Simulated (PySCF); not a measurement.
# H2S2: CCSDTQ/STO-3G

Aim: the energy change on altering one bond length of H2S2 at CCSDTQ/STO-3G, from 2 runs. Input form: a Python script.

The results are computed with PySCF 2.14.0.

8 further runs of the same task are left out: 8 set aside as unsound or not needed.

**1. Starting point**

H2S2: 4 atoms, total charge 0, spin state singlet. The shape is that of a GFN2-xTB optimisation.

Bond lengths: S1–S2 2.045 Å, S1–H3 1.340 Å, S2–H4 1.340 Å. Angles: S1–S2–H4 98.2°, S2–S1–H3 98.1°.

**2. A single-point energy at CCSDTQ/STO-3G**

File input.py:

```python
from pyscf import gto, cc

molecule = gto.M(
    atom='''
S     -0.807631    -0.967200    -1.689302
S     -0.798428     1.355897     1.399682
H      1.335810    -0.147115    -2.758490
H      0.270250    -0.241564     3.048109
''',
    max_memory=1860,
    basis='sto-3g',
    verbose=3,
    unit='bohr',
)

hf = molecule.RHF()
hf.conv_tol = 1e-10
hf.kernel()
if not hf.converged:
    hf = hf.newton().run(hf.mo_coeff, hf.mo_occ)

mycc = cc.CCSDTQ(hf, frozen=10)
mycc.kernel()
energy = mycc.e_tot
print('Final energy', energy)
```

On the command line:

```
$ OMP_NUM_THREADS=1 python input.py
```

The log of the run:

```text
converged SCF energy = -787.490681886161
_make_eris_incore_RCCSDTQ
RCCSDTQ converged
E(RCCSDTQ) = -787.5594312974912   E_corr = -0.06874941133024225
E_corr(same-spin) = -0.00168321848472177
E_corr(oppo-spin) = -0.0670661928455205
Final energy -787.5594312974912
```

Wall time 2.7 s (1 thread of Arm Neoverse V1, shared host); peak memory 0.12 GiB.

**3. The distorted shape**

File run.py:

```python
from pyscf import gto, scf, cc

mol = gto.M(
    atom='S -0.879786 0.164437 -1.591773; S -0.874916 1.393767 0.042847; H 0.254474 0.598407 -2.157563; H 0.143010 -0.127830 1.612990',
    verbose=3,
    charge=0,
    basis='sto-3g',
    max_memory=1860,
)

mf = scf.RHF(mol)
mf.conv_tol = 1e-10
mf.kernel()
if not mf.converged:
    mf = mf.newton().run(mf.mo_coeff, mf.mo_occ)

mycc = cc.CCSDTQ(mf, frozen=10)
mycc.kernel()
energy = mycc.e_tot
print('E(%s) = %.9f' % ('CCSDTQ', energy))
```

On the command line:

```
$ OMP_NUM_THREADS=1 python run.py
```

The log of the run:

```text
converged SCF energy = -787.266586525054
_make_eris_incore_RCCSDTQ
RCCSDTQ converged
E(RCCSDTQ) = -787.4434032412063   E_corr = -0.1768167161521357
E_corr(same-spin) = -0.0049057016130241
E_corr(oppo-spin) = -0.171911014539112
E(CCSDTQ) = -787.443403241
```

Wall time 5.1 s (1 thread of Arm Neoverse V1, shared host); peak memory 0.11 GiB.

**4. Outcome**

At CCSDTQ/STO-3G, 10 core orbitals frozen:

| quantity | value |
| --- | --- |
| first shape: total energy | -787.55943 Eh |
| first shape: dipole moment (Hartree–Fock density) | 1.08 D |
| first shape: HOMO energy (Hartree–Fock orbitals) | -7.35 eV |
| first shape: LUMO energy (Hartree–Fock orbitals) | 9.34 eV |
| first shape: HOMO–LUMO gap (Hartree–Fock orbitals) | 16.68 eV |
| first shape: correlation energy (10 core orbitals frozen) | -68.7 mEh |
| first shape: T1 diagnostic | 0.006 |
| distorted shape: total energy | -787.44340 Eh |
| distorted shape: dipole moment (Hartree–Fock density) | 1.10 D |
| distorted shape: HOMO energy (Hartree–Fock orbitals) | -5.86 eV |
| distorted shape: LUMO energy (Hartree–Fock orbitals) | 3.08 eV |
| distorted shape: HOMO–LUMO gap (Hartree–Fock orbitals) | 8.93 eV |
| distorted shape: correlation energy (10 core orbitals frozen) | -176.8 mEh |
| distorted shape: T1 diagnostic | 0.016 |
| energy change with the S2–H4 bond stretched from 1.340 to 2.412 Å | 3.157 eV |

With the S2–H4 bond stretched from 1.340 to 2.412 Å the energy rises by 3.16 eV (73 kcal/mol). The first shape isn't relaxed at this level, so the change isn't measured from a minimum. The minimal basis adds a large error of its own.
